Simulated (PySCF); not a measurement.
# Basis-set dependence of population analyses: N-ethylacetamide

Species: N-ethylacetamide, C4H9NO.
Structure used (PBE0-D3(BJ)/def2-SVP), in Å, numbered top down from 1:
```xyz
15
C4H9NO angstrom
C      2.1278   -0.2755    0.5371
C      1.2487    0.4843   -0.4440
N     -0.0837   -0.0580   -0.5603
C     -1.1436    0.4819    0.1050
C     -2.4452   -0.2751   -0.0393
O     -1.0503    1.4875    0.7812
H      1.6752   -0.2719    1.5400
H      2.2694   -1.3237    0.2285
H      3.1225    0.1901    0.6107
H      1.1230    1.5241   -0.1095
H      1.7150    0.5104   -1.4431
H     -0.2144   -0.9292   -1.0562
H     -2.5916   -0.9067    0.8508
H     -3.2691    0.4491   -0.0682
H     -2.4837   -0.9147   -0.9327
```

PBE0 throughout (PySCF), one geometry, spherical d and f functions. The structure is a single PBE0-D3(BJ)/def2-SVP conformer in the gas phase; no vibrational or solvent corrections. Atoms taken as equivalent share a column and are averaged. The first 7 of 10 kinds of atom are listed.

Mulliken charges (e):

| basis | functions | C1 | C2 | N3 | C4 | C5 | O6 | H7/H8/H9 |
| --- | --- | --- | --- | --- | --- | --- | --- | --- |
| pcSseg-0 | 72 | -0.645 | -0.264 | -0.767 | +0.588 | -0.684 | -0.532 | +0.232 |
| cc-pVDZ | 129 | -0.096 | +0.010 | -0.199 | +0.117 | -0.069 | -0.293 | +0.047 |
| pcSseg-1 | 147 | -0.295 | -0.056 | -0.514 | +0.375 | -0.279 | -0.443 | +0.116 |
| aug-cc-pVDZ | 219 | +0.469 | +0.655 | -0.124 | +0.584 | +0.368 | -0.679 | -0.124 |
| IGLO-III | 300 | -0.355 | -0.193 | -0.171 | +0.390 | -0.406 | -0.482 | +0.119 |
| cc-pVTZ | 306 | -0.288 | -0.095 | -0.151 | +0.217 | -0.298 | -0.354 | +0.098 |

IAO charges (e):

```json
{"basis": "pcSseg-0", "functions": "72", "C1": "-0.433", "C2": "-0.169", "N3": "-0.322", "C4": "+0.382", "C5": "-0.485", "O6": "-0.472", "H7/H8/H9": "+0.145"}
{"basis": "cc-pVDZ", "functions": "129", "C1": "-0.418", "C2": "-0.150", "N3": "-0.340", "C4": "+0.429", "C5": "-0.473", "O6": "-0.498", "H7/H8/H9": "+0.139"}
{"basis": "pcSseg-1", "functions": "147", "C1": "-0.418", "C2": "-0.151", "N3": "-0.344", "C4": "+0.433", "C5": "-0.469", "O6": "-0.512", "H7/H8/H9": "+0.140"}
{"basis": "aug-cc-pVDZ", "functions": "219", "C1": "-0.430", "C2": "-0.157", "N3": "-0.351", "C4": "+0.440", "C5": "-0.480", "O6": "-0.523", "H7/H8/H9": "+0.144"}
{"basis": "IGLO-III", "functions": "300", "C1": "-0.434", "C2": "-0.159", "N3": "-0.352", "C4": "+0.442", "C5": "-0.484", "O6": "-0.524", "H7/H8/H9": "+0.145"}
{"basis": "cc-pVTZ", "functions": "306", "C1": "-0.433", "C2": "-0.157", "N3": "-0.351", "C4": "+0.443", "C5": "-0.485", "O6": "-0.519", "H7/H8/H9": "+0.145"}
```

Hirshfeld charges (e):

| basis | functions | C1 | C2 | N3 | C4 | C5 | O6 | H7/H8/H9 |
| --- | --- | --- | --- | --- | --- | --- | --- | --- |
| pcSseg-0 | 72 | -0.107 | -0.006 | -0.101 | +0.173 | -0.112 | -0.292 | +0.036 |
| cc-pVDZ | 129 | -0.115 | -0.015 | -0.099 | +0.166 | -0.119 | -0.288 | +0.038 |
| pcSseg-1 | 147 | -0.119 | -0.018 | -0.107 | +0.174 | -0.123 | -0.297 | +0.041 |
| aug-cc-pVDZ | 219 | -0.126 | -0.026 | -0.114 | +0.167 | -0.130 | -0.293 | +0.045 |
| IGLO-III | 300 | -0.125 | -0.025 | -0.114 | +0.167 | -0.130 | -0.294 | +0.044 |
| cc-pVTZ | 306 | -0.123 | -0.022 | -0.109 | +0.169 | -0.127 | -0.294 | +0.043 |

ESP-fitted charges (e):

| basis | functions | C1 | C2 | N3 | C4 | C5 | O6 | H7/H8/H9 |
| --- | --- | --- | --- | --- | --- | --- | --- | --- |
| pcSseg-0 | 72 | -0.452 | +0.387 | -0.862 | +0.931 | -0.809 | -0.606 | +0.117 |
| cc-pVDZ | 129 | -0.332 | +0.305 | -0.668 | +0.702 | -0.614 | -0.516 | +0.086 |
| pcSseg-1 | 147 | -0.358 | +0.378 | -0.759 | +0.795 | -0.673 | -0.569 | +0.091 |
| aug-cc-pVDZ | 219 | -0.419 | +0.373 | -0.743 | +0.811 | -0.745 | -0.574 | +0.108 |
| IGLO-III | 300 | -0.407 | +0.359 | -0.726 | +0.787 | -0.730 | -0.566 | +0.106 |
| cc-pVTZ | 306 | -0.394 | +0.343 | -0.707 | +0.762 | -0.703 | -0.548 | +0.102 |

Some averages cover members that differ in this geometry, most widely: H7/H8/H9, ESP-fitted in aug-cc-pVDZ +0.093 to +0.132; H7/H8/H9, ESP-fitted in pcSseg-0 +0.102 to +0.140; H7/H8/H9, ESP-fitted in IGLO-III +0.091 to +0.129; H7/H8/H9, ESP-fitted in cc-pVTZ +0.088 to +0.124 e.

Task: Which scheme is steadiest as the basis changes?

Result: Largest range over the bases for any column: Hirshfeld 0.02 e, IAO 0.06 e, ESP-fitted 0.23 e, Mulliken 1.11 e. Hirshfeld charges move least and Mulliken charges most, counted in e.

Task: How much do the charges still move between the two largest bases, IGLO-III and cc-pVTZ?

Result: At most, over all atoms: Mulliken 0.173 e, IAO 0.006 e, Hirshfeld 0.005 e, ESP-fitted 0.027 e.

Task: What do the same runs give for the total energy, the frontier levels and the dipole moment?

Result: 
```
      basis  energy (Eh)  HOMO (eV)  LUMO (eV)  μ (D)
   pcSseg-0    -286.8348      -7.10       1.01   3.76
    cc-pVDZ    -287.5226      -6.90       1.16   3.51
   pcSseg-1    -287.4760      -7.18       0.88   3.71
aug-cc-pVDZ    -287.5443      -7.22      -0.30   3.71
   IGLO-III    -287.6240      -7.23       0.36   3.71
    cc-pVTZ    -287.6086      -7.14       0.80   3.63
```

The dipole is fixed by the density alone, so its range of 0.25 D shows that the density itself changes with the basis, not only its division among atoms.

Wall times with 15 atoms in the input: PBE0/pcSseg-0 NMR shielding, 8.9 s; PBE0/cc-pVDZ NMR shielding, 17 s; PBE0/pcSseg-1 NMR shielding, 21 s; PBE0/aug-cc-pVDZ NMR shielding, 37 s; PBE0/cc-pVTZ NMR shielding, 58 s; PBE0/IGLO-III NMR shielding, 59 s. They ran on one thread of Intel Xeon Platinum 8259CL (where recorded). The times give a sense of scale, and aren't a controlled comparison. Some hosts were shared, so the times are rough.
